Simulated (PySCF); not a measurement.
**One shape, several levels: C2H2F2 (SMILES C=C(F)F)**

Aim: a comparison of 6 runs (HF/STO-3G, HF/3-21G, B3LYP/aug-cc-pVDZ, M06-L/aug-cc-pVDZ, wB97M-V/aug-cc-pVDZ, wB97X/aug-cc-pVDZ) of C2H2F2. Input form: a Python script.

The calculation is run with PySCF 2.14.0.

2 further runs of the same task are left out: 2 set aside as unsound or not needed.

## (1) The system as given

C2H2F2 has 6 atoms, charge 0, and is taken as a singlet. SMILES: `C=C(F)F`. The C2–F3 distance was set to 1.707 Å, away from the relaxed value.

Bond lengths: C1–C2 1.315 Å, C2–F4 1.313 Å, C1–H5 1.079 Å, C1–H6 1.079 Å. Angles: C1–C2–F4 125.2°, C2–C1–H5 119.7°, C2–C1–H6 119.7°, H5–C1–H6 120.6°. A long bond or contact: C2–F3 1.707 Å.

## (2) The energy at HF/STO-3G (run 1)

Contents of mol.xyz:

```xyz
6

C      0.052064     0.461700    -0.900636
C      0.272964    -0.403900     0.063864
F     -0.454900    -0.363600     1.607600
F      1.087164    -1.431400    -0.013236
H      0.562164     0.351300    -1.844636
H     -0.637636     1.275500    -0.740436
```

Contents of job.py:

```python
from pyscf import gto, scf

molecule = gto.M(
    atom='mol.xyz',
    max_memory=1860,
    verbose=3,
    charge=0,
    basis='sto-3g',
)

calc0 = scf.RHF(molecule)
calc0.conv_tol = 1e-10
calc0.kernel()
if not calc0.converged:
    calc0 = calc0.newton().run(calc0.mo_coeff, calc0.mo_occ)

e_tot = calc0.e_tot
print('E(%s) = %.9f' % ('HF', e_tot))
```

The run is started by

```bash
OMP_NUM_THREADS=1 python job.py
```

Output:

```text
converged SCF energy = -271.918573609289
E(HF) = -271.918573609
```

Run time: 3.6 s. Hardware: 1 thread of Intel Xeon at 2.50GHz (Skylake/Cascade Lake), shared host; peak memory 0.099 GiB.

## (3) A single-point energy at HF/3-21G (run 2)

Contents of calc.py:

```python
from pyscf import gto, scf

molecule = gto.M(
    atom='''
C      0.098387     0.872487    -1.701955
C      0.515827    -0.763260     0.120685
F     -0.859636    -0.687104     3.037924
F      2.054442    -2.704954    -0.025012
H      1.062336     0.663861    -3.485857
H     -1.204957     2.410346    -1.399221
''',
    basis='3-21g',
    spin=0,
    max_memory=1860,
    verbose=3,
    unit='bohr',
)

hf = scf.RHF(molecule)
hf.conv_tol = 1e-10
hf.kernel()
if not hf.converged:
    hf = hf.newton().run(hf.mo_coeff, hf.mo_occ)

e_tot = hf.e_tot
print(f'total energy: {e_tot:.8f} hartree')
```

The run is started by

```bash
OMP_NUM_THREADS=1 python calc.py
```

Output:

```text
converged SCF energy = -274.179188542693
total energy: -274.17918854 hartree
```

Wall time 5.1 s (1 thread of Intel Xeon at 2.50GHz (Skylake/Cascade Lake), shared host); peak memory 0.1 GiB.

Runs 3 to 5 aren't shown in full; the table further down has their settings and results.

## (4) A single-point energy at wB97X/aug-cc-pVDZ (run 6)

Contents of job.py:

```python
from pyscf import gto, dft

mol = gto.M(
    atom=[
    ('C', (0.052064, 0.461700, -0.900636)),
    ('C', (0.272964, -0.403900, 0.063864)),
    ('F', (-0.454900, -0.363600, 1.607600)),
    ('F', (1.087164, -1.431400, -0.013236)),
    ('H', (0.562164, 0.351300, -1.844636)),
    ('H', (-0.637636, 1.275500, -0.740436)),
],
    basis='aug-cc-pvdz',
    max_memory=1860,
    spin=0,
    verbose=3,
)

calc0 = dft.RKS(mol)
calc0.xc = 'wb97x'
calc0.grids.level = 5
calc0.conv_tol = 1e-10
calc0.kernel()
if not calc0.converged:
    calc0 = calc0.newton().run(calc0.mo_coeff, calc0.mo_occ)

e_tot = calc0.e_tot
print('E = %.10f Eh' % e_tot)
```

The run is started by

```bash
OMP_NUM_THREADS=1 python job.py
```

Output:

```text
converged SCF energy = -276.980126476387
E = -276.9801264764 Eh
```

It took 2 min on 1 thread of Intel Xeon at 2.50GHz (Skylake/Cascade Lake), shared host; peak memory 0.57 GiB.

## (5) Overview of the runs

```
run                level  integration grid  nlc grid  energy (Eh)  dipole moment (D)  HOMO energy (eV)  LUMO energy (eV)  wall time
  1            HF/STO-3G                 –         –  -271.918574               1.15             -8.84              8.29      3.6 s
  2             HF/3-21G                 –         –  -274.179189               3.04            -11.54              4.17      5.1 s
  3    B3LYP/aug-cc-pVDZ                 5         –  -277.051648               2.99             -8.44             -1.96       81 s
  4    M06-L/aug-cc-pVDZ                 5         –  -277.011651               2.87             -7.50             -2.42       75 s
  5  wB97M-V/aug-cc-pVDZ                 5         1  -276.967126               3.03            -11.00              0.15    4.7 min
  6    wB97X/aug-cc-pVDZ                 5         –  -276.980126               3.05            -11.12              0.64      2 min
```

## (6) Summary of results

| quantity | value |
| --- | --- |
| run 6: total energy | -276.98013 Eh |
| run 6: dipole moment | 3.05 D |
| run 6: HOMO energy | -11.12 eV |
| run 6: LUMO energy | 0.64 eV |
| run 6: HOMO–LUMO gap | 11.76 eV |

What this shows: The dipole moment (its size) runs from 1.15 D (HF/STO-3G) to 3.05 D (wB97X/aug-cc-pVDZ). The two ends differ in method and basis. The HOMO–LUMO gap runs from 5.08 eV (M06-L/aug-cc-pVDZ) to 17.13 eV (HF/STO-3G). Totals of different functionals can't be ranked against each other. In run 1 the basis is minimal, so the values are rough. All runs together took 9.5 min, the longest 4.7 min.
